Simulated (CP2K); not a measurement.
# LiH (SMILES [LiH]) at B3LYP/6-31G(d) (spherical functions)

Aim: the energy change on altering one bond length of LiH at B3LYP/6-31G* (spherical functions), from 2 runs. 

Program for the calculation: CP2K 2026.2.

3 further runs of the same task are left out: 1 that didn't finish, 2 set aside as unsound or not needed.

### Step 1. Starting point

LiH has 2 atoms, charge 0, and is taken as a singlet. SMILES: `[LiH]`. The bond length is the measured one.

Bond lengths: Li1–H2 1.596 Å.

### Step 2. A single-point energy at B3LYP/6-31G(d) (spherical functions)

calc.inp

```
&FORCE_EVAL
   METHOD QUICKSTEP
   &DFT
      BASIS_SET_FILE_NAME ./6_31gs.basis
      POTENTIAL_FILE_NAME POTENTIAL
      CHARGE 0
      MULTIPLICITY 1
      &QS
         METHOD GAPW
         EPS_DEFAULT 1.0E-10
      &END
      &MGRID
         CUTOFF 280
         REL_CUTOFF 50
         NGRIDS 4
      &END
      &POISSON
         PERIODIC NONE
         POISSON_SOLVER MULTIPOLE
      &END
      &SCF
         SCF_GUESS ATOMIC
         EPS_SCF 1.0E-07
         MAX_SCF 150
         ADDED_MOS 5
         &DIAGONALIZATION
            ALGORITHM STANDARD
         &END
         &MIXING
            METHOD DIRECT_P_MIXING
            ALPHA 0.4
         &END
      &END
      &XC
         &XC_FUNCTIONAL
            &HYB_GGA_XC_B3LYP
            &END
         &END
         &HF
            FRACTION 0.2
            &SCREENING
               EPS_SCHWARZ 1.0E-10
               SCREEN_ON_INITIAL_P F
            &END
            &INTERACTION_POTENTIAL
               POTENTIAL_TYPE COULOMB
            &END
            &MEMORY
               MAX_MEMORY 1050
            &END
         &END
      &END
      &PRINT
         &MOMENTS
            PERIODIC F
            REFERENCE COM
            MAX_MOMENT 1
         &END
         &MO ON
            ENERGIES T
            OCCUPATION_NUMBERS T
            NDIGITS 6
            &EACH
               QS_SCF 0
            &END
            ADD_LAST NUMERIC
         &END
         &LOWDIN ON
         &END
         &HIRSHFELD OFF
         &END
         &MO_MOLDEN ON
            NDIGITS 8
         &END
      &END
   &END
   &SUBSYS
      &CELL
         ABC [angstrom] 9.4 9.4 11
         PERIODIC NONE
      &END
      &COORD
         Li     0.000000     0.000000     0.000000
         H      0.000000     0.000000     1.595700
      &END
      &TOPOLOGY
         &CENTER_COORDINATES
         &END
      &END
      &KIND Li
         BASIS_SET 6-31Gs
         POTENTIAL ALL
         LEBEDEV_GRID 194
         RADIAL_GRID 100
      &END
      &KIND H
         BASIS_SET 6-31Gs
         POTENTIAL ALL
         LEBEDEV_GRID 194
         RADIAL_GRID 100
      &END
   &END
&END
&GLOBAL
   PROJECT calc
   RUN_TYPE ENERGY
   PRINT_LEVEL MEDIUM
&END
```

The run is started by

```
OMP_NUM_THREADS=1 cp2k.psmp -i calc.inp -o calc.out
```

The log of the run (excerpt; [...] marks lines left out):

```text
CP2K| version string:                                       CP2K version 2026.2
[...]
 GLOBAL| Method name                                                        CP2K
[...]
 GLOBAL| Run type                                                         ENERGY
[...]
 DFT| Spin restricted Kohn-Sham (RKS) calculation                            RKS
 DFT| Multiplicity                                                             1
[...]
 DFT| Charge                                                                   0
[...]
 FUNCTIONAL| HYB_GGA_XC_B3LYP:
[...]
 QS| Method:                                                                GAPW
[...]
 QS| Density cutoff [a.u.]:                                                140.0
[...]
 QS| Relative density cutoff [a.u.]:                                        25.0
[...]
                             - Atoms:                                          2
[...]
                             - Spherical basis functions:                     16
[...]
 Number of electrons:                                                          4
[...]
     1 P_Mix/Diag. 0.40E+00    1.4     0.48718293        -7.9617832694 -7.96E+00
[...]
    12 DIIS/Diag.  0.79E-07    1.2     0.00000009        -8.0817964565 -1.01E-12
  *** SCF run converged in    12 steps ***
[...]
  Overlap energy of the core charge distribution:               0.00000000001547
  Self energy of the core charge distribution:                 -7.75760677378165
  Core Hamiltonian energy:                                      0.73716188551861
  Hartree energy:                                               3.05912290598824
  Exchange-correlation energy:                                 -0.97190871971063
  Hartree-Fock Exchange energy:                                -0.42696967238410
[...]
                     Mulliken Population Analysis
 #  Atom  Element  Kind  Atomic population                           Net charge
       1     Li       1          2.881470                              0.118530
       2     H        2          1.118530                             -0.118530
 # Total charge                              4.000000                 -0.000000
[...]
  Dipole moment [Debye]
    X= -0.1976055E-10 Y= -0.1975978E-10 Z= -0.5605300E+01  Total=      5.6052998
 ENERGY| Total FORCE_EVAL ( QS ) energy [hartree]             -8.081796456542804
[...]
```

Wall time 16 s (1 thread of Arm Neoverse V1, shared host); peak memory 0.56 GiB.

### Step 3. The distorted shape at the same level

mol.inp

```
&FORCE_EVAL
 METHOD QS
 &DFT
  BASIS_SET_FILE_NAME ./6_31gs.basis
  POTENTIAL_FILE_NAME POTENTIAL
  &QS
   METHOD GAPW
   EPS_DEFAULT 1.0E-10
  &END QS
  &MGRID
   CUTOFF 280
   REL_CUTOFF 50
   NGRIDS 4
  &END MGRID
  &POISSON
   PERIODIC NONE
   POISSON_SOLVER MULTIPOLE
  &END POISSON
  &SCF
   SCF_GUESS ATOMIC
   EPS_SCF 1.0E-07
   MAX_SCF 100
   ADDED_MOS 10
   &DIAGONALIZATION
    ALGORITHM STANDARD
   &END DIAGONALIZATION
   &MIXING
    METHOD DIRECT_P_MIXING
    ALPHA 0.4
   &END MIXING
  &END SCF
  &XC
   &XC_FUNCTIONAL
    &HYB_GGA_XC_B3LYP
    &END HYB_GGA_XC_B3LYP
   &END XC_FUNCTIONAL
   &HF
    FRACTION 0.2
    &SCREENING
     EPS_SCHWARZ 1.0E-10
    &END SCREENING
    &MEMORY
     MAX_MEMORY 1050
    &END MEMORY
   &END HF
  &END XC
  &PRINT
   &MOMENTS
    PERIODIC F
    REFERENCE COM
    MAX_MOMENT 1
   &END MOMENTS
   &MO ON
    ENERGIES T
    OCCUPATION_NUMBERS T
    NDIGITS 6
    &EACH
     QS_SCF 0
    &END EACH
    ADD_LAST NUMERIC
   &END MO
   &LOWDIN ON
   &END LOWDIN
   &HIRSHFELD OFF
   &END HIRSHFELD
  &END PRINT
 &END DFT
 &SUBSYS
  &CELL
   ABC 9.4 9.4 12.3
   PERIODIC NONE
  &END CELL
  &COORD
   Li     0.000000     0.000000    -1.276600
   H      0.000000     0.000000     1.595700
  &END COORD
  &TOPOLOGY
   &CENTER_COORDINATES
   &END CENTER_COORDINATES
  &END TOPOLOGY
  &KIND Li
   BASIS_SET 6-31Gs
   POTENTIAL ALL
   LEBEDEV_GRID 194
   RADIAL_GRID 100
  &END KIND
  &KIND H
   BASIS_SET 6-31Gs
   POTENTIAL ALL
   LEBEDEV_GRID 194
   RADIAL_GRID 100
  &END KIND
 &END SUBSYS
&END FORCE_EVAL

&GLOBAL
 PROJECT mol
 RUN_TYPE ENERGY
 PRINT_LEVEL MEDIUM
&END GLOBAL
```

The run is started by

```
OMP_NUM_THREADS=1 cp2k.psmp -i mol.inp > mol.out 2>&1
```

The log of the run (excerpt; [...] marks lines left out):

```text
CP2K| version string:                                       CP2K version 2026.2
[...]
 GLOBAL| Method name                                                        CP2K
[...]
 GLOBAL| Run type                                                         ENERGY
[...]
 DFT| Spin restricted Kohn-Sham (RKS) calculation                            RKS
 DFT| Multiplicity                                                             1
[...]
 DFT| Charge                                                                   0
[...]
 FUNCTIONAL| HYB_GGA_XC_B3LYP:
[...]
 QS| Method:                                                                GAPW
[...]
 QS| Density cutoff [a.u.]:                                                140.0
[...]
 QS| Relative density cutoff [a.u.]:                                        25.0
[...]
                             - Atoms:                                          2
[...]
                             - Spherical basis functions:                     16
[...]
 Number of electrons:                                                          4
[...]
     1 P_Mix/Diag. 0.40E+00    1.6     0.46092958        -7.9265557848 -7.93E+00
[...]
    12 DIIS/Diag.  0.69E-08    1.4     0.00000005        -8.0230053351 -1.46E-13
  *** SCF run converged in    12 steps ***
[...]
  Overlap energy of the core charge distribution:               0.00000000000000
  Self energy of the core charge distribution:                 -7.75760677378165
  Core Hamiltonian energy:                                      0.60611132090127
  Hartree energy:                                               3.17397145567769
  Exchange-correlation energy:                                 -0.90991453606859
  Hartree-Fock Exchange energy:                                -0.40747783440894
[...]
                     Mulliken Population Analysis
 #  Atom  Element  Kind  Atomic population                           Net charge
       1     Li       1          2.782819                              0.217181
       2     H        2          1.217181                             -0.217181
 # Total charge                              4.000000                  0.000000
[...]
  Dipole moment [Debye]
    X= -0.1231985E-10 Y= -0.1232028E-10 Z= -0.7405732E+01  Total=      7.4057324
 ENERGY| Total FORCE_EVAL ( QS ) energy [hartree]             -8.023005335133007
[...]
```

Run time: 18 s. Hardware: 1 thread of Arm Neoverse V1, shared host; peak memory 0.58 GiB.

### Step 4. Outcome

At B3LYP/6-31G* (spherical functions):

```
                                                          quantity        value
                                         first shape: total energy  -8.08180 Eh
                                        first shape: dipole moment       5.61 D
                                          first shape: HOMO energy     -5.32 eV
                                          first shape: LUMO energy     -1.16 eV
                                        first shape: HOMO–LUMO gap      4.15 eV
                                     distorted shape: total energy  -8.02301 Eh
                                    distorted shape: dipole moment       7.41 D
                                      distorted shape: HOMO energy     -4.41 eV
                                      distorted shape: LUMO energy     -2.25 eV
                                    distorted shape: HOMO–LUMO gap      2.16 eV
energy change with the Li1–H2 bond stretched from 1.596 to 2.872 Å     1.600 eV
```

One bond (distorted shape) is far stretched, which a spin-restricted single reference describes badly; a broken-symmetry solution may lie lower. With the Li1–H2 bond stretched from 1.596 to 2.872 Å the energy rises by 1.60 eV (37 kcal/mol). The first shape isn't relaxed at this level, so the change isn't measured from a minimum. A restricted reference can't describe the breaking bond well at this length.
